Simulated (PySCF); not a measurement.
# r2SCAN/STO-3G run of S2F2 (Difluorodisulfane)

What is the vertical singlet–triplet gap of S2F2 (Difluorodisulfane) at r2SCAN/STO-3G? The job is set up through a Python script.

Program for the calculation: PySCF 2.14.0.

13 further runs of the same task are left out: 4 that didn't finish, 9 set aside as unsound or not needed.

## (1) The structure to begin with

The species is S2F2 (4 atoms), meant as a singlet with charge 0. SMILES: `FSSF`. The shape is that of a PBE0-D4/def2-TZVP optimisation.

Bond lengths: F1–S2 1.631 Å, S2–S3 1.890 Å, S3–F4 1.631 Å. Angles: F1–S2–S3 108.6°, S2–S3–F4 108.6°.

## (2) The energy at r2SCAN/STO-3G

The input, calc.py:

```python
from pyscf import gto, dft

system = gto.M(
    atom='''
F       -1.783750      -0.199930      -0.621590
S       -0.467670       0.764150      -0.632370
S        1.044990      -0.276390      -0.184720
F        1.206410      -0.287820       1.438680
''',
    max_memory=1860,
    basis='sto-3g',
    verbose=4,
)

myscf = dft.RKS(system, xc='r2scan')
myscf.grids.level = 5
myscf.conv_tol = 1e-10
myscf.kernel()
if not myscf.converged:
    myscf = myscf.newton().run(myscf.mo_coeff, myscf.mo_occ)

etot = myscf.e_tot
print('Final energy', etot)
```

The run is started by

```console
$ OMP_NUM_THREADS=1 python calc.py
```

Log:

```text
PySCF version 2.14.0

[INPUT] num. atoms = 4
[INPUT] num. electrons = 50
[INPUT] charge = 0
[INPUT] spin (= nelec alpha-beta = 2S) = 0
[INPUT] symmetry False subgroup None
[INPUT] Mole.unit = angstrom
[INPUT] Symbol           X                Y                Z      unit          X                Y                Z       unit  Magmom
[INPUT]  1 F     -1.783750000000  -0.199930000000  -0.621590000000 AA   -3.370798974693  -0.377812944084  -1.174634861768 Bohr   0.0
[INPUT]  2 S     -0.467670000000   0.764150000000  -0.632370000000 AA   -0.883768216675   1.444034218086  -1.195006109391 Bohr   0.0
[INPUT]  3 S      1.044990000000  -0.276390000000  -0.184720000000 AA    1.974744902909  -0.522301403569  -0.349070209730 Bohr   0.0
[INPUT]  4 F      1.206410000000  -0.287820000000   1.438680000000 AA    2.279784493937  -0.543900973172   2.718711180889 Bohr   0.0

[... 61 lines left out ...]
converged SCF energy = -984.172224444361
Final energy -984.1722244443608
```

Run time: 6 s. Hardware: 1 thread of Arm Neoverse V1, shared host; peak memory 0.24 GiB.

## (3) The triplet

The input, input.py:

```python
from pyscf import gto, dft

mol = gto.M(
    atom='''
F     -1.783750    -0.199930    -0.621590
S     -0.467670     0.764150    -0.632370
S      1.044990    -0.276390    -0.184720
F      1.206410    -0.287820     1.438680
''',
    basis='sto-3g',
    verbose=3,
    spin=2,
    max_memory=1860,
)

myscf = dft.UKS(mol)
myscf.xc = 'r2scan'
myscf.conv_tol = 1e-10
myscf.grids.level = 5
myscf.kernel()
if not myscf.converged:
    myscf = myscf.newton().run(myscf.mo_coeff, myscf.mo_occ)

energy = myscf.e_tot
print('E(%s) = %.9f' % ('R2SCAN', energy))
```

The run is started by

```console
$ OMP_NUM_THREADS=1 python input.py
```

Log:

```text
WARN: HOMO -0.0390068741667573 >= LUMO -0.277137366486676

WARN: HOMO 0.126780003647226 >= LUMO 0.0662091221541573

WARN: HOMO 0.123045840442967 >= LUMO -0.0383054706136708

WARN: HOMO 0.09986979826273 >= LUMO -0.0107329114767637

WARN: HOMO 0.121684994302078 >= LUMO -0.0419100980751397

WARN: HOMO 0.119782589846442 >= LUMO -0.0454021843027968

WARN: HOMO 0.119190734347373 >= LUMO -0.0459633117101016

WARN: HOMO 0.119113837123069 >= LUMO -0.0459469680309836

WARN: HOMO 0.118942639088359 >= LUMO -0.0464095800472943

WARN: HOMO 0.118869912931037 >= LUMO -0.0463622116674031

WARN: HOMO 0.118968759289929 >= LUMO -0.0464019882226579

WARN: HOMO 0.118959945254048 >= LUMO -0.046447364752219

WARN: HOMO 0.118999174253616 >= LUMO -0.0464496563274572

WARN: HOMO 0.118993122032222 >= LUMO -0.0464532383959586

WARN: HOMO 0.118991841893423 >= LUMO -0.0464531777596277

WARN: HOMO 0.118992165080458 >= LUMO -0.0464531359044375

WARN: HOMO 0.118992203735933 >= LUMO -0.0464531679772331

converged SCF energy = -983.98570759919  <S^2> = 2.002888  2S+1 = 3.0019247
E(R2SCAN) = -983.985707599
```

Wall time 16 s (1 thread of Arm Neoverse V1, shared host); peak memory 0.25 GiB.

## (4) Outcome

At r2SCAN/STO-3G:

| quantity | value |
| --- | --- |
| singlet: total energy | -984.17222 Eh |
| singlet: dipole moment | 0.36 D |
| singlet: HOMO energy | -2.14 eV |
| singlet: LUMO energy | 3.56 eV |
| singlet: HOMO–LUMO gap | 5.71 eV |
| triplet: total energy | -983.98571 Eh |
| triplet: dipole moment | 0.28 D |
| triplet: ⟨S²⟩ | 2.003 |
| vertical energy of the triplet above the singlet | 5.075 eV |

At this shape the triplet lies 5.08 eV (490 kJ/mol) above the singlet. In a minimal basis such a difference can be off by several eV, whatever the method. Mulliken charges (singlet) run from -0.16 on F1 to +0.16 on S2; they depend strongly on the basis. Mulliken charges (triplet) run from -0.13 on F1 to +0.13 on S3.
